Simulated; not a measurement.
**C5H6 (pent-3-en-1-yne) at RPA@PBE0/cc-pVDZ**

What is the vertical singlet–triplet gap of C5H6 (pent-3-en-1-yne) at RPA@PBE0/cc-pVDZ? 

The calculation is run with an electronic-structure code.

### Step 1. Starting point

C5H6: 11 atoms, total charge 0, spin state singlet. SMILES: `C#CC=CC`. Geometry: relaxed at PBE0-D4/def2-TZVP.

Bond lengths: C1–C2 1.204 Å, C2–C3 1.417 Å, C3–C4 1.335 Å, C4–C5 1.485 Å, C1–H6 1.064 Å, C3–H7 1.088 Å, C4–H8 1.087 Å, C5–H9 1.091 Å, C5–H10 1.095 Å, C5–H11 1.095 Å. Some angles: C1–C2–C3 178.4°, C2–C3–C4 124.1°, C3–C4–C5 124.4°, C2–C1–H6 179.5°, C2–C3–H7 116.4°, C4–C3–H7 119.5°, C3–C4–H8 118.4°, C5–C4–H8 117.2°, C4–C5–H9 111.7°, C4–C5–H10 110.9°.

### Step 2. A single-point energy at RPA@PBE0/cc-pVDZ

File in.yaml:

```yaml
crystal:
  periodic: [false, false, false]
  atoms:
    - {symbol: C, position_ang: [-1.516600, 1.700600, 2.003600]}
    - {symbol: C, position_ang: [-0.739100, 1.143700, 1.272900]}
    - {symbol: C, position_ang: [0.204200, 0.511000, 0.426200]}
    - {symbol: C, position_ang: [-0.092900, -0.483100, -0.413900]}
    - {symbol: C, position_ang: [0.889700, -1.151100, -1.304600]}
    - {symbol: H, position_ang: [-2.210500, 2.187700, 2.646400]}
    - {symbol: H, position_ang: [1.227200, 0.877200, 0.483800]}
    - {symbol: H, position_ang: [-1.121000, -0.834000, -0.456000]}
    - {symbol: H, position_ang: [1.889700, -0.729500, -1.189400]}
    - {symbol: H, position_ang: [0.593600, -1.055200, -2.354300]}
    - {symbol: H, position_ang: [0.941200, -2.224300, -1.094000]}
basis:
  gaussian:
    orbitals: cc-pVDZ
hamiltonian:
  xc: pbe0
correlation:
  method: rpa
  frozen_orbitals: {C: 1, H: 0}
accuracy: high
```

Command:

```console
$ dft run in.yaml --threads 1 --pin off --max-ram 3480MiB --events-out events.jsonl --progress --plain --runs-dir runs
```

The log of the run:

```text
Warning: RAYON_NUM_THREADS=1 ignored (pool sized by the plan → 1); use --threads N
Functional definition: PBE0
  name "PBE0"
  parameter a = 0.25
  parameter kappa = 0.804
  parameter beta = 0.06672455060314922
  exchange = (1 - a)*pbe_x(kappa = kappa, mu = beta*pi^2/3) + a*exact_x
  correlation = pbe_c(beta = beta)
2328 factors; integrals over basis functions are off by at most 6.5e-9 eV
mean field evaluation 1: about -5267.9034 eV, gradient 4.7e1 eV
mean field evaluation 2: about -5268.3000 eV, gradient 4.6e1 eV
mean field evaluation 4: about -5273.9330 eV, gradient 7.7e0 eV
mean field evaluation 8: about -5274.0979 eV, gradient 9.4e-1 eV
mean field evaluation 16: about -5274.1001 eV, gradient 1.6e-4 eV
mean field -5274.10014310 eV, -193.8196053454 hartree, gradient 8.1e-8 eV, S^2 0.000000; 0 other end points of the search recorded, 0 dependent functions left out
5 core orbitals not correlated: weight in the atoms' cores, before any rotation towards them, 1.000 or more for the frozen orbitals, at most 0.000 for the correlated occupied ones
reference -5244.83801627 eV, -192.7442420190 hartree; 13, 13 occupied and 82, 82 virtual orbitals, 2328 factors
Total energy: -5270.76968433 eV, -193.6972132432 hartree
```

Wall time 7.8 s (1 thread of Intel Xeon 6975P-C (Granite Rapids), shared host); peak memory 0.44 GiB.

### Step 3. The triplet at the same level

File run.yaml:

```yaml
crystal:
  periodic: [false, false, false]
  atoms:
    - symbol: C
      position_ang: [-1.516600, 1.700600, 2.003600]
    - symbol: C
      position_ang: [-0.739100, 1.143700, 1.272900]
    - symbol: C
      position_ang: [0.204200, 0.511000, 0.426200]
    - symbol: C
      position_ang: [-0.092900, -0.483100, -0.413900]
    - symbol: C
      position_ang: [0.889700, -1.151100, -1.304600]
    - symbol: H
      position_ang: [-2.210500, 2.187700, 2.646400]
    - symbol: H
      position_ang: [1.227200, 0.877200, 0.483800]
    - symbol: H
      position_ang: [-1.121000, -0.834000, -0.456000]
    - symbol: H
      position_ang: [1.889700, -0.729500, -1.189400]
    - symbol: H
      position_ang: [0.593600, -1.055200, -2.354300]
    - symbol: H
      position_ang: [0.941200, -2.224300, -1.094000]
basis:
  gaussian:
    orbitals: cc-pVDZ
hamiltonian:
  xc: {name: PBE0}
accuracy: high
magnetization:
  spin_polarized: true
  initial_magnetization: 2
correlation:
  method: rpa
  frozen_orbitals: {C: 1, H: 0}
```

Command:

```console
$ dft run run.yaml --threads 1 --pin off --max-ram 3480MiB --events-out events.jsonl --progress --plain --runs-dir runs
```

The log of the run, cut to the lines that bear on the results:

```text
Warning: RAYON_NUM_THREADS=1 ignored (pool sized by the plan → 1); use --threads N
[... 2 set-up lines as earlier in the session ...]
[...]
2328 factors; integrals over basis functions are off by at most 6.5e-9 eV
[...]
mean field -5270.61337125 eV, -193.6914688433 hartree, gradient 6.6e-8 eV, S^2 2.017882; 0 other end points of the search recorded, 0 dependent functions left out
5 core orbitals not correlated: weight in the atoms' cores, before any rotation towards them, 1.000 or more for the frozen orbitals, at most 0.000 for the correlated occupied ones
reference -5241.70348636 eV, -192.6290501697 hartree; 14, 12 occupied and 81, 83 virtual orbitals, 2328 factors
Total energy: -5266.96728209 eV, -193.5574775382 hartree
```

Run time: 13 s. Hardware: 1 thread of Intel Xeon 6975P-C (Granite Rapids), shared host; peak memory 0.48 GiB.

### Step 4. Summary of results

At RPA@PBE0/cc-pVDZ, 5 core orbitals frozen:

| quantity | value |
| --- | --- |
| singlet: total energy | -193.69721 Eh |
| singlet: RPA correlation energy (valence) | -953.0 mEh |
| triplet: total energy | -193.55748 Eh |
| triplet: RPA correlation energy (valence) | -928.4 mEh |
| triplet: ⟨S²⟩ | 2.018 |
| vertical energy of the triplet above the singlet | 3.802 eV |

In words: At this shape the triplet lies 3.80 eV (88 kcal/mol) above the singlet.
